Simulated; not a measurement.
1T (CdI2-type) HfSe₂: smallest direct gap on the k points sampled by level of theory

No measured value is used here.

| level (code) | value (eV) | cell (Å³/atom) |
|---|---|---|
| LDA+SOC | 1.06 | 24.98 |
| BLYP | 1.52 | 45.67 |
| PBE-D4 | … | 24.79 |
| r²SCAN-D4 | … | 25.71 |
| B3LYP (VWN-RPA form) | 2.57 | 24.98 |
| dielectric-dependent PBE hybrid | 1.92 | 24.98 |
| Hartree–Fock | 8.16 | 24.98 |

Task: Some entries are withheld; supply them.

Result: 
- PBE-D4, value (eV): 1.43
- r²SCAN-D4, value (eV): 1.79

At these levels the smallest gap is indirect and lower: LDA+SOC 0.16, BLYP 0.88, PBE-D4 0.34, r²SCAN-D4 0.85, B3LYP (VWN-RPA form) 1.56, dielectric-dependent PBE hybrid 0.89, Hartree–Fock 6.72 eV. Computed values are for a static lattice. Spin–orbit coupling is included only where a level's name says +SOC; with heavier elements it mostly lowers gaps and can invert bands.  BLYP has no dispersion term here and barely binds the layers: they drift apart to c = 10.6 Å, against 6.2 Å at PBE-D4, so its gaps are those of nearly separate layers, not of the normal bulk crystal. Values are at a fixed cell, not relaxed at this level and not confirmed as the measured one; BLYP at the level's own equilibrium cell; PBE-D4 at the level's own relaxed cell; r²SCAN-D4 at the level's own equilibrium cell. Cutoffs and k meshes differ between the levels. The program's density-functional and Hartree–Fock values are scalar-relativistic unless marked +SOC, with PAW data made under PBE.
